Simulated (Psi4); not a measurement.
# C3H4F2 (SMILES C/C(F)=C\F) at DSD-PBEP86/6-31G(d) (density fitting for correlation, spherical functions)

What is the vertical ionisation energy of C3H4F2 at DSD-PBEP86/6-31G* (density fitting for correlation, spherical functions)? 

Program for the calculation: Psi4 1.11.

2 further runs of the same task are left out: 2 set aside as unsound or not needed.

## 1. Starting point

C3H4F2 has 9 atoms, charge 0, and is taken as a singlet. SMILES: `C/C(F)=C\F`. The coordinates come from a PBE0-D4/def2-TZVP relaxation.

Bond lengths: C1–C2 1.476 Å, C2–F3 1.346 Å, C2–C4 1.323 Å, C4–F5 1.339 Å, C1–H6 1.089 Å, C1–H7 1.093 Å, C1–H8 1.093 Å, C4–H9 1.082 Å. Some angles: C1–C2–F3 114.4°, C1–C2–C4 128.4°, F3–C2–C4 117.1°, C2–C4–F5 120.9°, C2–C1–H6 110.3°, C2–C1–H7 110.4°, C2–C1–H8 110.3°, C2–C4–H9 124.5°, F5–C4–H9 114.6°, H6–C1–H7 109.0°.

## 2. A single-point energy at DSD-PBEP86/6-31G(d) (density fitting for correlation, spherical functions)

The input, c3h4f2.json:

```json
{
 "schema_name": "qcschema_input",
 "schema_version": 1,
 "molecule": {
  "schema_name": "qcschema_molecule",
  "schema_version": 2,
  "symbols": ["C", "C", "F", "C", "F", "H", "H", "H", "H"],
  "geometry": [-0.1579811, -1.71133598, -1.33622534, 0.87607703, 0.36622892, 0.20957063, 3.40887696, 0.57939003, 0.1269896, -0.36055974, 2.0065112, 1.63404618, -2.88353309, 1.92411914, 1.81942831, -2.20890087, -1.76519317, -1.17786629, 0.61283818, -3.5237723, -0.7120488, 0.35715824, -1.45527809, -3.32081572, 0.52326516, 3.49202491, 2.7247961],
  "molecular_charge": 0,
  "molecular_multiplicity": 1,
  "fix_symmetry": "c1",
  "fix_com": true,
  "fix_orientation": true
 },
 "driver": "energy",
 "model": {
  "method": "dsd-pbep86",
  "basis": "6-31G*"
 },
 "keywords": {
  "puream": true,
  "e_convergence": 1e-09,
  "d_convergence": 1e-08,
  "scf_type": "pk",
  "dft_radial_points": 99,
  "dft_spherical_points": 590,
  "num_frozen_docc": 5
 }
}
```

Started as:

```sh
$ psi4 --qcschema c3h4f2.json -n 1 --memory 2200MB
```

stdout:

```text
[...]
  Running in c1 symmetry.
[...]
  Nuclear repulsion =  172.975178916592711
[...]
  Multiplicity = 1
[...]
  Nalpha       = 20
  Nbeta        = 20
[...]
    Number of basis functions: 78
[...]
   @RKS iter   1:  -315.31338755193173   -6.02015e-01   4.69000e-03 ADIIS/DIIS
[...]
   @RKS iter  11:  -315.38076370487829   -5.05906e-12   8.01893e-09 DIIS
[...]
    Orbital Energies [Eh]
    ---------------------
    Doubly Occupied:
       1A    -25.747058     2A    -25.745789     3A    -10.955029
       4A    -10.942479     5A    -10.868362     6A     -1.491176
       7A     -1.485940     8A     -0.990128     9A     -0.889302
      10A     -0.744667    11A     -0.684594    12A     -0.660392
      13A     -0.628067    14A     -0.599586    15A     -0.593808
      16A     -0.546090    17A     -0.526888    18A     -0.514793
      19A     -0.483327    20A     -0.325009
[...]
  @RKS Final Energy:  -315.38076370487829
   => Energetics <=
    Nuclear Repulsion Energy =            172.9751789165927107
    One-Electron Energy =                -777.9923670410673822
    Two-Electron Energy =                 300.6573445318791187
    DFT Exchange-Correlation Energy =     -11.0209201122827753
    Empirical Dispersion Energy =           0.0000000000000000
    VV10 Nonlocal Energy =                  0.0000000000000000
    Total Energy =                       -315.3807637048782908
[...]
 Multipole Moments:
 ------------------------------------------------------------------------------------
     Multipole            Electronic (a.u.)      Nuclear  (a.u.)        Total (a.u.)
 ------------------------------------------------------------------------------------
 L = 1.  Multiply by 2.5417464519 to convert [e a0] to [Debye]
 Dipole X            :         -6.1857392            6.1576727           -0.0280665
 Dipole Y            :        -23.4362125           23.2477887           -0.1884238
 Dipole Z            :        -18.2229143           18.0761753           -0.1467390
 Magnitude           :                                                    0.2404654
[...]
```

The result, in JSON:

```text
{
 "driver": "energy",
 "model": {
  "method": "dsd-pbep86",
  "basis": "6-31G*"
 },
 "success": true,
 "return_result": -315.75609059738383,
 "properties": {
  "calcinfo_nbasis": 78,
  "calcinfo_nmo": 78,
  "calcinfo_nalpha": 20,
  "calcinfo_nbeta": 20,
  "calcinfo_natom": 9,
  "nuclear_repulsion_energy": 172.9751789165927,
  "return_energy": -315.75609059738383,
  "scf_one_electron_energy": -777.9923670410674,
  "scf_two_electron_energy": 300.6573445318791,
  "scf_xc_energy": -11.020920112282775,
  "scf_dipole_moment": [-0.028066521919547505, -0.188423790365281, -0.1467390327612783],
  "scf_total_energy": -315.3807637048783,
  "scf_iterations": 11
 }
}
```

Wall time 8.1 s (1 thread of AMD EPYC 9R45 (Zen 5), shared host); peak memory 1.3 GiB.

## 3. The doublet cation at the same level

The input, calc.in:

```
memory 2200 MB

molecule m {
  1 2
  C
  C 1 R2
  F 2 R3 1 A3
  C 2 R4 3 A4 1 D4
  F 4 R5 2 A5 3 D5
  H 1 R6 2 A6 4 D6
  H 1 R7 6 A7 2 D7
  H 1 R8 6 A8 7 D8
  H 4 R9 2 A9 3 D9

  R2 = 1.475545
  R3 = 1.345748
  A3 = 114.44347
  R4 = 1.322829
  A4 = 117.1421
  D4 = -179.99982
  R5 = 1.339409
  A5 = 120.89604
  D5 = -179.99975
  R6 = 1.088903
  A6 = 110.27073
  D6 = 0.06328
  R7 = 1.093322
  A7 = 109.00429
  D7 = 121.28597
  R8 = 1.093431
  A8 = 109.00441
  D8 = 117.43614
  R9 = 1.081599
  A9 = 124.54703
  D9 = 0.00456
  symmetry c1
}

set basis 6-31G*
set reference uks
set puream true
set e_convergence 1e-09
set d_convergence 1e-08
set scf_type pk
set dft_radial_points 99
set dft_spherical_points 590
set num_frozen_docc 5
set maxiter 100

E, wfn = energy('dsd-pbep86', return_wfn=True)
```

Started as:

```sh
$ psi4 -n 1 calc.in calc.out
```

calc.out:

```text
[...]
  Running in c1 symmetry.
[...]
  Nuclear repulsion =  172.975190495798955
[...]
  Multiplicity = 2
[...]
  Nalpha       = 20
  Nbeta        = 19
[...]
    Number of basis functions: 78
[...]
   @UKS iter   1:  -314.97002270268200   -2.58650e-01   4.98103e-03 ADIIS/DIIS
[...]
   @UKS iter  15:  -315.04744969350298   -3.24007e-12   7.09551e-09 DIIS
[...]
   @S^2 Observed:                7.539261491E-01
[...]
    Orbital Energies [Eh]
    ---------------------
    Alpha Occupied:
       1A    -26.044267     2A    -26.038783     3A    -11.298043
       4A    -11.284265     5A    -11.095015     6A     -1.779622
       7A     -1.771663     8A     -1.314956     9A     -1.161221
      10A     -1.023094    11A     -0.974265    12A     -0.937168
      13A     -0.925816    14A     -0.886489    15A     -0.866457
      16A     -0.823625    17A     -0.764262    18A     -0.762064
      19A     -0.739447    20A     -0.656746
    Alpha Virtual:
      21A     -0.189369    22A     -0.072697    23A     -0.000474
      24A      0.011422    25A      0.052981    26A      0.066682
[...]
  @UKS Final Energy:  -315.04744969350298
   => Energetics <=
    Nuclear Repulsion Energy =            172.9751904957989552
    One-Electron Energy =                -766.8954016147672519
    Two-Electron Energy =                 289.7768919027311654
    DFT Exchange-Correlation Energy =     -10.9041304772658716
    Empirical Dispersion Energy =           0.0000000000000000
    VV10 Nonlocal Energy =                  0.0000000000000000
    Total Energy =                       -315.0474496935029833
[...]
 Multipole Moments:
 ------------------------------------------------------------------------------------
     Multipole            Electronic (a.u.)      Nuclear  (a.u.)        Total (a.u.)
 ------------------------------------------------------------------------------------
 L = 1.  Multiply by 2.5417464519 to convert [e a0] to [Debye]
 Dipole X            :         -0.0002554            0.0002016           -0.0000538
 Dipole Y            :          0.8901244           -0.9207220           -0.0305975
 Dipole Z            :          4.3058728           -4.4237966           -0.1179238
 Magnitude           :                                                    0.1218287
[...]
```

Wall time 16 s (1 thread of AMD EPYC 9R45 (Zen 5), shared host); peak memory 1.3 GiB.

## 4. Outcome

Level: DSD-PBEP86/6-31G* (density fitting for correlation, spherical functions), 5 core orbitals frozen.

| quantity | value |
| --- | --- |
| singlet C3H4F2: total energy | -315.75609 Eh |
| singlet C3H4F2: HOMO energy (SCF part's orbitals) | -8.84 eV |
| singlet C3H4F2: LUMO energy (SCF part's orbitals) | 3.51 eV |
| singlet C3H4F2: HOMO–LUMO gap (SCF part's orbitals) | 12.35 eV |
| doublet cation: total energy | -315.41079 Eh |
| doublet cation: HOMO energy (SCF part's orbitals) (highest over α and β) | -17.87 eV |
| doublet cation: LUMO energy (SCF part's orbitals) (lowest over α and β) | -9.29 eV |
| doublet cation: ⟨S²⟩ | 0.754 |
| vertical ionisation energy (to the doublet cation) | 9.396 eV |

What this shows: The vertical ionisation energy comes to 9.40 eV (217 kcal/mol). The negative HOMO energy of the first species, 8.84 eV, lies 0.55 eV below that difference.
